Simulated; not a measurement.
**Ligand exchange: BH(CH3)Cl + C2H3Cl3 → BH2(CH3) + C2H2Cl4**

Species: BH(CH3)Cl, singlet; C2H3Cl3 `ClCC(Cl)Cl`, singlet; BH2(CH3), singlet; C2H2Cl4 (1,1,2,2-tetrachloroethane) `ClC(Cl)C(Cl)Cl`, singlet. The partners trade Cl for H: B–Cl and C–H bonds give way to B–H and C–Cl.

Shapes, held fixed at every level: PBE0-D4/def2-TZVP. Flexible molecules stand in one conformer, not always the lowest. Programs: an electronic-structure code. The zero-point and thermal change to 298 K, harmonic and unscaled (PBE0-D4/def2-TZVP), is -8.9 kJ/mol.

| level | kind | ΔH(298 K) (kJ/mol) | less CCSD(T)/CBS estimate |
| --- | --- | --- | --- |
| HF/def2-SVP | Hartree–Fock | +203.2 | +25.9 |
| HF/def2-TZVPP | Hartree–Fock | +193.5 | +16.2 |
| B3LYP-D4/def2-TZVPP | global hybrid | +179.0 | +1.7 |
| PBE0-D4/def2-TZVPP | global hybrid | +181.8 | +4.5 |
| wB97X-V/def2-TZVPP | range-separated hybrid | +177.7 | +0.4 |
| MP2/def2-TZVPP | perturbation theory | +179.1 | +1.8 |
| CCSD(T)/def2-TZVPP | coupled cluster or CI | +180.7 | +3.4 |
| CCSD(T)/CBS estimate | coupled cluster or CI | +177.3 | 0.0 |

The highest level, CCSD(T)/CBS estimate, gives ΔH(298 K) = +177.3 kJ/mol; the levels span +177.3 to +203.2. The column of differences is taken from that level and isn't an error. No measured value is set beside it here. The CBS estimate extrapolates MP2 from def2-TZVPP and def2-QZVPP and adds CCSD(T) − MP2 in the triple-zeta set, cores frozen.

Cost: 24 of the runs behind this (inputs of 7 to 8 atoms) took 0.81 s to 2.1 min of wall time each (median 6 s), on 2 to 4 threads of Arm Neoverse V1 (where recorded). Of these: CCSD(T)/def2-SVP single point (4 runs), 0.81 to 3.5 s each; PBE0-D4/def2-TZVP vibrational analysis (4 runs), 38 s to 2.1 min each. Each time covers all that its run computed. Some hosts were shared with other jobs. The program was a development build.
